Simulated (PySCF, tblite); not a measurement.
# C₃H₅B: Lewis adducts, NMR shifts

Aim: compute the Lewis adducts, NMR shifts of C₃H₅B (`BC1C=C1`).

Computed with tblite 0.8.0 and PySCF 2.14.0 and routines of our own; the level stands in each step. Atoms count from 0.

## 1. The system as given

9 atoms, charge 0, multiplicity 1; geometry from: start built from the parent or by distance geometry.

## 2. Optimising the geometry with GFN2-xTB

The job: settings as JSON, then the geometry in Å.

```
{"job": {"kind": "relax", "xc": "GFN2-xTB", "basis": "xTB"}, "charge": 0, "multiplicity": 1}
B      1.465400    -0.302400     0.033400
C     -0.022900    -0.121900     0.603400
C     -1.126700    -0.362900    -0.315200
C     -0.870900     0.926900    -0.047200
H      1.940300     0.686000    -0.377800
H      1.647700    -1.271300    -0.626100
H     -0.247000    -0.453100     1.634900
H     -1.742800    -1.075000    -0.853600
H     -1.016100     1.985700    -0.102200
```

The run is started by

```bash
$ OMP_NUM_THREADS=1 python redox_run.py task.json out
```

One launch serves the whole session: the jobs run in the order shown.

Output:

```text
step      E/eV     max force
  0    -273.66111    2.707
  1    -273.85152    1.475
  2    -273.91689    1.315
  3    -273.99417    0.841
  4    -274.03049    0.367
  5    -274.03788    0.254
  6    -274.04501    0.225
  7    -274.04941    0.227
  8    -274.05593    0.282
  9    -274.06323    0.287
 10    -274.07151    0.318
 11    -274.07884    0.273
 12    -274.08532    0.221
 13    -274.09108    0.234
 14    -274.09724    0.256
 15    -274.10500    0.342
 16    -274.11589    0.403
 17    -274.12967    0.545
 18    -274.14338    0.465
 19    -274.15261    0.205
 20    -274.15579    0.120
 21    -274.15751    0.125
 22    -274.15923    0.150
 23    -274.16143    0.172
 24    -274.16485    0.184
 25    -274.16999    0.221
 26    -274.17655    0.243
 27    -274.18458    0.230
 28    -274.19144    0.260
 29    -274.20284    0.386
 30    -274.21315    0.515
 31    -274.23689    0.518
 32    -274.25332    0.370
 33    -274.27207    0.490
 34    -274.28779    0.484
 35    -274.30783    0.581
 36    -274.33569    0.516
 37    -274.35473    0.357
 38    -274.36328    0.337
 39    -274.37174    0.254
 40    -274.37987    0.311
 41    -274.38754    0.329
 42    -274.39310    0.254
 43    -274.39890    0.184
 44    -274.40282    0.240
 45    -274.40608    0.236
 46    -274.40845    0.169
 47    -274.41025    0.162
 48    -274.41138    0.118
 49    -274.41213    0.068
 50    -274.41266    0.062
 51    -274.41321    0.067
 52    -274.41366    0.059
 53    -274.41391    0.033
 54    -274.41400    0.027
 55    -274.41406    0.024
 56    -274.41414    0.026
 57    -274.41426    0.033
 58    -274.41442    0.050
 59    -274.41463    0.059
 60    -274.41482    0.054
 61    -274.41497    0.039
 62    -274.41505    0.024
 63    -274.41511    0.016
 64    -274.41514    0.010
 65    -274.41516    0.008
```

Relaxation path: (not every step is listed)

| step | energy from step 0 (eV) | largest force (eV/Å) |
| --- | --- | --- |
| 0 | 0.0000 | 2.7074 |
| 1 | -0.1904 | 1.4751 |
| 2 | -0.2558 | 1.3154 |
| 3 | -0.3331 | 0.8406 |
| 4 | -0.3694 | 0.3674 |
| 5 | -0.3768 | 0.2544 |
| 6 | -0.3839 | 0.2245 |
| 7 | -0.3883 | 0.2267 |
| 8 | -0.3948 | 0.2823 |
| 13 | -0.4300 | 0.2342 |
| 18 | -0.4823 | 0.4652 |
| 23 | -0.5003 | 0.1716 |
| 28 | -0.5303 | 0.2596 |
| 33 | -0.6110 | 0.4904 |
| 38 | -0.7022 | 0.3366 |
| 43 | -0.7378 | 0.1838 |
| 48 | -0.7503 | 0.1177 |
| 53 | -0.7528 | 0.0334 |
| 58 | -0.7533 | 0.0500 |
| 60 | -0.7537 | 0.0540 |
| 61 | -0.7539 | 0.0391 |
| 62 | -0.7539 | 0.0244 |
| 63 | -0.7540 | 0.0164 |
| 64 | -0.7540 | 0.0102 |
| 65 | -0.7541 | 0.0081 |

Distances of close pairs at the start and the end, largest changes first:

| bond | before (Å) | after (Å) | change (Å) |
| --- | --- | --- | --- |
| C1–C2 | 1.456 | 1.539 | +0.083 |
| B0–C1 | 1.604 | 1.530 | -0.074 |
| C2–C3 | 1.342 | 1.283 | -0.059 |
| C1–C3 | 1.497 | 1.540 | +0.042 |
| C2–H7 | 1.085 | 1.060 | -0.024 |
| B0–H5 | 1.186 | 1.170 | -0.016 |
| C1–H6 | 1.106 | 1.092 | -0.014 |
| C3–H8 | 1.070 | 1.060 | -0.010 |

The next job starts from the end point, and lists it.

## 3. Vibrational analysis with GFN2-xTB

The job: settings as JSON, then the geometry in Å.

```
{"job": {"kind": "ir", "xc": "GFN2-xTB", "basis": "xTB"}, "charge": 0, "multiplicity": 1}
B      1.408949    -0.322403    -0.120050
C     -0.008966    -0.252977     0.451039
C     -1.229818    -0.148099    -0.480114
C     -0.930051     0.938858     0.132411
H      1.643330     0.188534    -1.147413
H      2.256033    -0.879743     0.463218
H     -0.217853    -0.735785     1.407995
H     -1.819753    -0.736485    -1.135745
H     -1.074747     1.960087     0.378299
```

Output:

```text
mode    cm-1     km/mol
  1     218.3      1.02
  2     296.1      0.02
  3     355.9      0.09
  4     629.4      0.00
  5     740.5      1.20
  6     744.5     34.49
  7     803.0     10.39
  8     838.7    172.20
  9     881.0      7.26
 10     903.5      7.64
 11    1017.5      2.62
 12    1061.5      9.31
 13    1126.7     40.72
 14    1218.2    133.64
 15    1331.5     18.66
 16    1806.6     13.95
 17    2628.8    120.89
 18    2661.0    164.70
 19    2939.5    113.42
 20    3237.9      2.91
 21    3265.6      3.61
ZPE 171.698  H(298)-E 186.917  G(298)-E 102.535 kJ/mol  S 283.02 J/(mol K)
```

Which atoms move in the most intense modes:

| cm⁻¹ | km/mol | atoms |
| --- | --- | --- |
| 744 | 34.5 | H8 42 %, H7 42 % |
| 839 | 172.2 | H4 33 %, H5 33 %, B0 27 % |
| 1127 | 40.7 | C1 50 %, H5 12 %, C2 11 %, C3 11 % |
| 1218 | 133.6 | B0 29 %, H5 29 %, H4 25 % |
| 1332 | 18.7 | H6 74 %, C1 18 % |
| 2629 | 120.9 | H4 66 %, H5 29 % |
| 2661 | 164.7 | H5 63 %, H4 26 %, B0 11 % |
| 2940 | 113.4 | H6 93 % |

## 4. Optimising the geometry at PBE0-D3(BJ)/ma-def2-SVP

Settings changed since step 3:

```diff
@@ -1,2 +1,2 @@
-{"job": {"kind": "ir", "xc": "GFN2-xTB", "basis": "xTB"}, "charge": 0, "multiplicity": 1}
+{"job": {"xc": "PBE0", "basis": "ma-def2-SVP", "d3": "d3bj", "grid": 1, "kind": "geom"}, "charge": 0, "multiplicity": 1}
 B      1.408949    -0.322403    -0.120050
```

Output:

```text
step   0  E = -141.76922465  max force = 0.019211
step   1  E = -141.77188372  max force = 0.003948
step   2  E = -141.77190500  max force = 0.000133
step   3  E = -141.77190518  max force = 0.000082
optimisation converged
```

Wall time 6.8 s (1 thread of Arm Neoverse V2, shared host).

Along the way:

| step | energy from step 0 (eV) | largest force component (eV/Å) |
| --- | --- | --- |
| 0 | 0.0000 | 0.9879 |
| 1 | -0.0724 | 0.2030 |
| 2 | -0.0729 | 0.0068 |
| 3 | -0.0729 | 0.0042 |

Close pairs (by a distance rule), those that changed most:

| bond | before (Å) | after (Å) | change (Å) |
| --- | --- | --- | --- |
| B0–H5 | 1.170 | 1.212 | +0.042 |
| B0–H4 | 1.171 | 1.212 | +0.041 |
| C2–H7 | 1.060 | 1.086 | +0.025 |
| C3–H8 | 1.060 | 1.086 | +0.025 |
| C1–H6 | 1.092 | 1.102 | +0.010 |
| B0–C1 | 1.530 | 1.537 | +0.006 |
| C1–C2 | 1.539 | 1.541 | +0.002 |
| C1–C3 | 1.540 | 1.541 | +0.002 |

Where it ended (Å):

| atom | x (Å) | y (Å) | z (Å) |
| --- | --- | --- | --- |
| B0 | 1.4060 | -0.3219 | -0.0988 |
| C1 | -0.0221 | -0.2602 | 0.4647 |
| C2 | -1.2223 | -0.1489 | -0.4959 |
| C3 | -0.9310 | 0.9365 | 0.1214 |
| H4 | 1.6491 | 0.2127 | -1.1590 |
| H5 | 2.2952 | -0.8937 | 0.4929 |
| H6 | -0.2305 | -0.7520 | 1.4291 |
| H7 | -1.8261 | -0.7404 | -1.1770 |
| H8 | -1.0937 | 1.9808 | 0.3691 |

| at the end point | value |
| --- | --- |
| point group (found at 0.08 Å tolerance) | Cs |
| rotational constants (GHz, main isotopes) | 20.709, 6.702, 6.228 |
| dipole moment (D) | 1.57 |

## 5. Optimising the geometry with GFN2-xTB

This step treats C2H3N, `CC#N`.

The job: settings as JSON, then the geometry in Å.

```
{"job": {"kind": "relax", "xc": "GFN2-xTB", "basis": "xTB"}, "charge": 0, "multiplicity": 1}
N      2.143300    -0.017800     0.006200
C      0.961000     0.005700    -0.014400
C     -0.478100     0.002300    -0.016900
H     -0.858100    -0.735900    -0.741200
H     -0.878800    -0.253200     0.998800
H     -0.883000     1.002900    -0.275600
```

Output:

```text
step      E/eV     max force
  0    -236.29789    4.599
  1    -235.77639   16.599
  2    -236.40230    1.553
  3    -236.41569    0.648
  4    -236.42269    0.376
  5    -236.42394    0.228
  6    -236.42536    0.085
  7    -236.42575    0.106
  8    -236.42593    0.044
  9    -236.42596    0.020
 10    -236.42600    0.035
 11    -236.42605    0.061
 12    -236.42611    0.055
 13    -236.42614    0.024
 14    -236.42615    0.012
 15    -236.42615    0.015
 16    -236.42615    0.010
 17    -236.42616    0.003
```

The steps of the relaxation: (the energy doesn't fall at every step)

| step | energy from step 0 (eV) | largest force (eV/Å) |
| --- | --- | --- |
| 0 | 0.0000 | 4.5991 |
| 1 | 0.5215 | 16.5991 |
| 2 | -0.1044 | 1.5533 |
| 3 | -0.1178 | 0.6485 |
| 4 | -0.1248 | 0.3758 |
| 5 | -0.1260 | 0.2281 |
| 6 | -0.1275 | 0.0850 |
| 7 | -0.1279 | 0.1063 |
| 8 | -0.1280 | 0.0443 |
| 9 | -0.1281 | 0.0198 |
| 10 | -0.1281 | 0.0347 |
| 11 | -0.1282 | 0.0610 |
| 12 | -0.1282 | 0.0555 |
| 13 | -0.1283 | 0.0244 |
| 14 | -0.1283 | 0.0119 |
| 15 | -0.1283 | 0.0149 |
| 16 | -0.1283 | 0.0100 |
| 17 | -0.1283 | 0.0032 |

Close pairs (by a distance rule), those that changed most:

| bond | before (Å) | after (Å) | change (Å) |
| --- | --- | --- | --- |
| N0–C1 | 1.183 | 1.143 | -0.040 |
| C2–H4 | 1.121 | 1.089 | -0.032 |
| C2–H5 | 1.110 | 1.089 | -0.021 |
| C2–H3 | 1.102 | 1.089 | -0.012 |
| C1–C2 | 1.439 | 1.437 | -0.002 |

The final coordinates are the input of the step that follows.

## 6. Infrared spectrum with GFN2-xTB

The job: settings as JSON, then the geometry in Å.

```
{"job": {"kind": "ir", "xc": "GFN2-xTB", "basis": "xTB"}, "charge": 0, "multiplicity": 1}
N      2.092995    -0.004935     0.000799
C      0.950381    -0.001821    -0.003510
C     -0.486302     0.001998    -0.009053
H     -0.849452    -0.726965    -0.732517
H     -0.854722    -0.257537     0.982701
H     -0.846654     0.993241    -0.281570
```

Output:

```text
mode    cm-1     km/mol
  1     387.7      3.72
  2     387.8      3.72
  3     993.6     10.00
  4     998.6     17.82
  5     998.6     17.82
  6    1367.8     23.34
  7    1426.9     10.42
  8    1427.0     10.40
  9    2422.7    197.15
 10    3018.8      6.56
 11    3018.9      6.57
 12    3020.6      3.52
ZPE 116.450  H(298)-E 128.405  G(298)-E 56.156 kJ/mol  S 242.32 J/(mol K)
```

The strongest bands and the atoms that carry them (share of the mass-weighted mode):

| cm⁻¹ | km/mol | atoms |
| --- | --- | --- |
| 994 | 10.0 | C2 44 %, N0 27 %, C1 10 % |
| 999 | 17.8 | H3 39 %, C2 19 %, H4 18 %, C1 13 % |
| 999 | 17.8 | H5 35 %, H4 26 %, C2 19 %, C1 13 % |
| 1368 | 23.3 | H4 25 %, H3 25 %, H5 25 %, C2 24 % |
| 1427 | 10.4 | H5 48 %, H4 33 %, H3 14 % |
| 1427 | 10.4 | H3 50 %, H4 31 %, H5 15 % |
| 2423 | 197.2 | C1 60 %, N0 39 % |
| 3019 | 6.6 | H4 53 %, H5 36 % |

## 7. Relaxing the molecule at PBE0-D3(BJ)/ma-def2-SVP

This step treats C2H3N, `CC#N`.

Settings changed since step 6:

```diff
@@ -1,2 +1,2 @@
-{"job": {"kind": "ir", "xc": "GFN2-xTB", "basis": "xTB"}, "charge": 0, "multiplicity": 1}
+{"job": {"xc": "PBE0", "basis": "ma-def2-SVP", "d3": "d3bj", "grid": 1, "kind": "geom"}, "charge": 0, "multiplicity": 1}
 N      2.092995    -0.004935     0.000799
```

Output:

```text
step   0  E = -132.49798970  max force = 0.037019
step   1  E = -132.49894004  max force = 0.001555
step   2  E = -132.49894302  max force = 0.000075
optimisation converged
```

Run time: 2.1 s. Hardware: 1 thread of Arm Neoverse V2, shared host.

Relaxation path:

| step | energy from step 0 (eV) | largest force component (eV/Å) |
| --- | --- | --- |
| 0 | 0.0000 | 1.9036 |
| 1 | -0.0259 | 0.0800 |
| 2 | -0.0259 | 0.0039 |

Distances of close pairs at the start and the end, largest changes first:

| bond | before (Å) | after (Å) | change (Å) |
| --- | --- | --- | --- |
| C1–C2 | 1.437 | 1.453 | +0.016 |
| N0–C1 | 1.143 | 1.157 | +0.014 |
| C2–H3 | 1.089 | 1.099 | +0.010 |
| C2–H4 | 1.089 | 1.099 | +0.010 |
| C2–H5 | 1.089 | 1.099 | +0.010 |

Where it ended (Å):

```xyz
6
C2H3N
N     2.1229   -0.0068    0.0004
C     0.9661   -0.0032   -0.0038
C    -0.4867    0.0014   -0.0090
H    -0.8658   -0.7309   -0.7358
H    -0.8704   -0.2589    0.9876
H    -0.8619    0.9977   -0.2829
```

| at the end point | value |
| --- | --- |
| point group (found at 0.08 Å tolerance) | C3v |
| rotational constants (GHz, main isotopes) | 157.0, 9.237, 9.237 |
| dipole moment (D) | 4.06 |

## 8. Single point (C₃H₅B): wB97X-D3(BJ)/ma-def2-TZVP

Geometry: PBE0-D3(BJ)/ma-def2-SVP.

The job: settings as JSON, then the geometry in Å.

```
{"job": {"kind": "sp", "xc": "wB97X", "basis": "ma-def2-TZVP", "d3": "d3bj", "grid": 2}, "charge": 0, "multiplicity": 1}
B      1.406038    -0.321878    -0.098825
C     -0.022054    -0.260218     0.464730
C     -1.222267    -0.148919    -0.495866
C     -0.930983     0.936517     0.121413
H      1.649061     0.212683    -1.159010
H      2.295200    -0.893717     0.492932
H     -0.230523    -0.752043     1.429133
H     -1.826057    -0.740403    -1.176987
H     -1.093718     1.980792     0.369077
```

Output:

```text
coarse grid: 7448 points
cycle   1  E = -142.1741317563  dE =  5.836e-01  |g| = 2.294e-01  |ddm| = 2.259e+00
cycle   2  E = -142.1916148390  dE = -1.748e-02  |g| = 8.912e-02  |ddm| = 4.158e-01
cycle   3  E = -142.1934766970  dE = -1.862e-03  |g| = 4.523e-02  |ddm| = 1.479e-01
cycle   4  E = -142.1940243592  dE = -5.477e-04  |g| = 6.562e-03  |ddm| = 5.196e-02
cycle   5  E = -142.1940466158  dE = -2.226e-05  |g| = 1.690e-03  |ddm| = 2.138e-02
cycle   6  E = -142.1940485639  dE = -1.948e-06  |g| = 5.869e-04  |ddm| = 5.911e-03
final grid: 71696 points
cycle   7  E = -142.1827636835  dE = -2.618e-05  |g| = 2.012e-03  |ddm| = 4.025e-02
cycle   8  E = -142.1827645085  dE = -8.250e-07  |g| = 1.169e-03  |ddm| = 3.995e-03
cycle   9  E = -142.1827648302  dE = -3.217e-07  |g| = 2.162e-04  |ddm| = 1.109e-03
cycle  10  E = -142.1827648504  dE = -2.019e-08  |g| = 8.438e-05  |ddm| = 4.466e-04
cycle  11  E = -142.1827648534  dE = -2.973e-09  |g| = 2.736e-05  |ddm| = 1.558e-04
converged SCF energy = -142.1827648534
```

Wall time 3.4 s (1 thread of Arm Neoverse V2, shared host); peak memory 0.69 GiB.

## 9. Relaxing the molecule with GFN2-xTB

This step treats C₃H₆B−, `[BH3-]C1C=C1`.

The job: settings as JSON, then the geometry in Å.

```
{"job": {"kind": "relax", "xc": "GFN2-xTB", "basis": "xTB"}, "charge": -1, "multiplicity": 1}
B      1.422300    -0.328000    -0.104100
C     -0.032800    -0.251600     0.441700
C     -1.204800    -0.156500    -0.492700
C     -0.933500     0.951100     0.100800
H      1.645800     0.208800    -1.147700
H      2.284200    -0.895400     0.484200
H     -0.230100    -0.746200     1.418100
H     -1.814600    -0.731400    -1.172000
H     -1.084700     1.974000     0.367800
H      1.678300     0.625700     0.614400
```

Output:

```text
step      E/eV     max force
  0    -292.06361    3.384
  1    -292.45901    2.585
  2    -292.96761    4.124
  3    -293.16481    1.891
  4    -293.26187    0.906
  5    -293.33154    0.814
  6    -293.36704    0.783
  7    -293.39296    0.528
  8    -293.40673    0.432
  9    -293.41815    0.343
 10    -293.42552    0.334
 11    -293.43272    0.248
 12    -293.43999    0.262
 13    -293.44640    0.219
 14    -293.45179    0.217
 15    -293.45666    0.182
 16    -293.46156    0.187
 17    -293.46703    0.227
 18    -293.47213    0.232
 19    -293.47610    0.220
 20    -293.47960    0.173
 21    -293.48273    0.185
 22    -293.48497    0.161
 23    -293.48608    0.080
 24    -293.48647    0.044
 25    -293.48670    0.048
 26    -293.48695    0.054
 27    -293.48717    0.040
 28    -293.48733    0.034
 29    -293.48743    0.026
 30    -293.48750    0.027
 31    -293.48756    0.021
 32    -293.48764    0.030
 33    -293.48775    0.036
 34    -293.48789    0.055
 35    -293.48809    0.063
 36    -293.48835    0.058
 37    -293.48877    0.072
 38    -293.48953    0.093
 39    -293.49062    0.116
 40    -293.49167    0.106
 41    -293.49270    0.085
 42    -293.49335    0.083
 43    -293.49398    0.071
 44    -293.49471    0.091
 45    -293.49553    0.070
 46    -293.49612    0.064
 47    -293.49651    0.050
 48    -293.49671    0.043
 49    -293.49710    0.047
 50    -293.49751    0.062
 51    -293.49807    0.064
 52    -293.49845    0.046
 53    -293.49866    0.036
 54    -293.49884    0.036
 55    -293.49903    0.068
 56    -293.49928    0.052
 57    -293.49953    0.032
 58    -293.49962    0.023
 59    -293.49969    0.017
 60    -293.49973    0.015
 61    -293.49976    0.014
 62    -293.49978    0.010
```

Relaxation path: (not every step is listed)

| step | energy from step 0 (eV) | largest force (eV/Å) |
| --- | --- | --- |
| 0 | 0.0000 | 3.3844 |
| 1 | -0.3954 | 2.5849 |
| 2 | -0.9040 | 4.1243 |
| 3 | -1.1012 | 1.8912 |
| 4 | -1.1983 | 0.9061 |
| 5 | -1.2679 | 0.8141 |
| 6 | -1.3034 | 0.7834 |
| 7 | -1.3294 | 0.5276 |
| 8 | -1.3431 | 0.4324 |
| 12 | -1.3764 | 0.2615 |
| 16 | -1.3980 | 0.1867 |
| 20 | -1.4160 | 0.1732 |
| 24 | -1.4229 | 0.0437 |
| 28 | -1.4237 | 0.0339 |
| 32 | -1.4240 | 0.0298 |
| 36 | -1.4247 | 0.0585 |
| 40 | -1.4281 | 0.1062 |
| 44 | -1.4311 | 0.0907 |
| 48 | -1.4331 | 0.0432 |
| 52 | -1.4348 | 0.0465 |
| 56 | -1.4357 | 0.0524 |
| 57 | -1.4359 | 0.0318 |
| 58 | -1.4360 | 0.0230 |
| 59 | -1.4361 | 0.0173 |
| 60 | -1.4361 | 0.0147 |
| 61 | -1.4361 | 0.0145 |
| 62 | -1.4362 | 0.0100 |

Distances of close pairs at the start and the end, largest changes first:

| bond | before (Å) | after (Å) | change (Å) |
| --- | --- | --- | --- |
| B0–C1 | 1.556 | 1.628 | +0.072 |
| B0–H5 | 1.188 | 1.229 | +0.042 |
| B0–H4 | 1.195 | 1.228 | +0.033 |
| C1–C3 | 1.541 | 1.515 | -0.025 |
| C1–C2 | 1.502 | 1.516 | +0.014 |
| C2–C3 | 1.286 | 1.298 | +0.013 |
| C2–H7 | 1.079 | 1.070 | -0.009 |
| B0–H9 | 1.221 | 1.230 | +0.008 |

The end geometry stands in the next job.

## 10. Vibrational analysis with GFN2-xTB

The job: settings as JSON, then the geometry in Å.

```
{"job": {"kind": "ir", "xc": "GFN2-xTB", "basis": "xTB"}, "charge": -1, "multiplicity": 1}
B      1.537118    -0.101050     0.045831
C     -0.025108    -0.119565     0.505089
C     -1.190679    -0.252602    -0.454619
C     -1.045133     0.919299     0.084445
H      1.647709     0.398824    -1.070254
H      1.976549    -1.248905     0.020737
H     -0.230108    -0.553824     1.504511
H     -1.742739    -0.871650    -1.130644
H     -1.396449     1.927542     0.155662
H      2.199002     0.552429     0.849921
```

Output:

```text
mode    cm-1     km/mol
  1     111.1      0.00
  2     279.6      2.22
  3     325.2      8.46
  4     657.2      0.00
  5     679.8      7.12
  6     727.8     12.65
  7     744.2     12.93
  8     892.2     36.40
  9     925.6     11.94
 10     933.7     32.93
 11     934.2     47.13
 12    1100.6      4.92
 13    1184.1    381.23
 14    1232.3      7.35
 15    1259.5    120.84
 16    1266.8    135.62
 17    1357.1     21.21
 18    1764.5     24.48
 19    2036.9    661.38
 20    2049.4    691.73
 21    2182.3    325.65
 22    2709.2    380.60
 23    3094.3    172.17
 24    3117.9    108.23
ZPE 188.804  H(298)-E 204.744  G(298)-E 118.160 kJ/mol  S 290.40 J/(mol K)
```

The strongest bands and the atoms that carry them (share of the mass-weighted mode):

| cm⁻¹ | km/mol | atoms |
| --- | --- | --- |
| 1184 | 381.2 | H9 26 %, H5 26 %, H4 26 %, B0 22 % |
| 1260 | 120.8 | H4 52 %, H9 21 %, H5 21 % |
| 1267 | 135.6 | H5 38 %, H9 38 % |
| 2037 | 661.4 | H9 47 %, H5 44 % |
| 2049 | 691.7 | H4 57 %, H5 19 %, H9 16 % |
| 2182 | 325.6 | H4 36 %, H5 31 %, H9 31 % |
| 2709 | 380.6 | H6 93 % |
| 3094 | 172.2 | H8 47 %, H7 46 % |

## 11. Optimising the geometry at PBE0-D3(BJ)/ma-def2-SVP

This step treats C3H6B−, `[BH3-]C1C=C1`.

Settings changed since step 10:

```diff
@@ -1,2 +1,2 @@
-{"job": {"kind": "ir", "xc": "GFN2-xTB", "basis": "xTB"}, "charge": -1, "multiplicity": 1}
+{"job": {"xc": "PBE0", "basis": "ma-def2-SVP", "d3": "d3bj", "grid": 1, "kind": "geom"}, "charge": -1, "multiplicity": 1}
 B      1.537118    -0.101050     0.045831
```

Output:

```text
step   0  E = -142.40417462  max force = 0.014959
step   1  E = -142.40589223  max force = 0.003156
step   2  E = -142.40600856  max force = 0.000570
step   3  E = -142.40604506  max force = 0.000653
step   4  E = -142.40604593  max force = 0.000129
optimisation converged
```

Run time: 9.6 s. Hardware: 1 thread of Arm Neoverse V2, shared host.

Relaxation path:

| step | energy from step 0 (eV) | largest force component (eV/Å) |
| --- | --- | --- |
| 0 | 0.0000 | 0.7692 |
| 1 | -0.0467 | 0.1623 |
| 2 | -0.0499 | 0.0293 |
| 3 | -0.0509 | 0.0336 |
| 4 | -0.0509 | 0.0066 |

Close pairs (by a distance rule), those that changed most:

| bond | before (Å) | after (Å) | change (Å) |
| --- | --- | --- | --- |
| B0–H5 | 1.229 | 1.256 | +0.027 |
| B0–H9 | 1.230 | 1.256 | +0.027 |
| B0–H4 | 1.228 | 1.253 | +0.025 |
| C2–H7 | 1.070 | 1.091 | +0.021 |
| C3–H8 | 1.070 | 1.091 | +0.021 |
| C1–C3 | 1.515 | 1.523 | +0.007 |
| C1–C2 | 1.516 | 1.523 | +0.007 |
| C2–C3 | 1.298 | 1.302 | +0.004 |

The end geometry stands in the next job.

| at the end point | value |
| --- | --- |
| point group (found at 0.08 Å tolerance) | Cs |
| rotational constants (GHz, main isotopes) | 19.296, 6.049, 5.505 |

(Part 1 of 4 ends here.)
